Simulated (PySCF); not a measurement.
# How strong are the bonds of cyclopentadiene?

Parent: `C1=CCC=C1` (C5H6). Atom numbers as in the mapped SMILES `[CH:1]1=[CH:2][CH2:3][CH:4]=[CH:5]1`. These are map numbers, not IUPAC locants.

Energies: PBE0-D3(BJ)/def2-TZVP (PySCF, density fitting, integration grid level 2) on PBE0-D3(BJ)/def2-SVP structures. Zero-point and thermal terms (298.15 K, 1 bar) come from unscaled GFN2-xTB harmonic frequencies, with soft modes damped to free rotors in the entropy. These were taken at the GFN2-xTB minima.

| bond | r / Å | radicals | BDE(298 K) / kJ/mol | BDFE / kJ/mol | D₀ / kJ/mol | Dₑ / kJ/mol |
| --- | --- | --- | --- | --- | --- | --- |
| C3–H | 1.107 | `[CH]1C=CC=C1` + H• | 328 | 293 | 321 | 360 |
| C1–H | 1.092 | `[C]1=CCC=C1` + H• | 469 | 432 | 463 | 496 |
| C2–H | 1.091 | `[C]1=CC=CC1` + H• | 474 | 436 | 467 | 500 |

Homolysis to relaxed radicals in the gas phase; the table need not hold every single bond outside rings.

Weakest of these: C3–H (328 kJ/mol); highest value: C2–H (474 kJ/mol).

Caveats: the order of C1–H and C2–H is undecided: the gaps lie inside the method's error (some 10 kJ/mol, one structure a species); radicals beside a multiple bond are drawn in one resonance form, and their spin spreads.

Run time: the PySCF run behind this (11 atoms in its input) needed 3.1 min of wall time on one thread of Arm Neoverse N1, with a peak memory of 0.67 GiB. The host was shared, so the time is rough.
